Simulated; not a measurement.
`C[C@@H](F)[C@@H](C)F`. Charge 0, multiplicity 1.

```xyz
14

C     1.231   -0.837    1.239
C     0.760   -0.030    0.058
F     1.164   -0.668   -1.108
C    -0.740    0.183    0.024
C    -1.235    0.812   -1.252
F    -1.384   -1.035    0.200
H     0.765   -1.822    1.235
H     2.315   -0.954    1.203
H     0.969   -0.331    2.172
H     1.230    0.962    0.052
H    -1.001    0.804    0.890
H    -0.779    1.795   -1.391
H    -0.977    0.186   -2.107
H    -2.318    0.935   -1.213
```

Task: What are the harmonic wavenumbers in cm⁻¹ at PBE0-D4/def2-TZVP (finite differences of forces, unscaled)? (Best estimate.)

Result: Computed: 88, 223, 229, 241, 264, 353, 429, 516, 686, 780, 902, 951, 1008, 1032, 1102, 1146, 1173, 1208, 1331, 1361, 1380, 1391, 1405, 1416, 1474, 1482, 1488, 1494, 3035, 3046, 3066, 3066, 3143, 3143, 3160, 3160.

Task: Is this a minimum?

Result: Yes, all 36 modes are real.

Task: Give the ideal-gas thermochemistry at 298.15 K and 1 bar (rigid rotor, harmonic oscillator; point group C2, symmetry number 2).

Result: Zero-point energy 307.3 kJ/mol; H(298) − E = 328.1 kJ/mol; entropy 334.1 J/(mol·K), of which translation 165.5, rotation 106.0, vibration 62.5; G(298) − E = 228.5 kJ/mol. Modes under 100 cm⁻¹ are hindered rotations or soft bends, so the harmonic entropy is rough.

Task: And at 400, 500, 600, 800 and 1000 K?

Result: 
```json
{"T (K)": "400", "H − E (kJ/mol)": "340.7", "S (J/mol/K)": "370.4", "G − E (kJ/mol)": "192.6"}
{"T (K)": "500", "H − E (kJ/mol)": "355.9", "S (J/mol/K)": "404.2", "G − E (kJ/mol)": "153.8"}
{"T (K)": "600", "H − E (kJ/mol)": "373.4", "S (J/mol/K)": "436.0", "G − E (kJ/mol)": "111.8"}
{"T (K)": "800", "H − E (kJ/mol)": "414.1", "S (J/mol/K)": "494.3", "G − E (kJ/mol)": "18.6"}
{"T (K)": "1000", "H − E (kJ/mol)": "460.5", "S (J/mol/K)": "546.0", "G − E (kJ/mol)": "-85.5"}
```

Wall-clock times of runs on this molecule (14 atoms): PBE0-D4/def2-TZVP relaxation, 22 s; PBE0-D4/def2-TZVP vibrational analysis, 4 min. They ran on 4 threads of AMD EPYC 7R32. The hosts were shared, and the program was a development build.
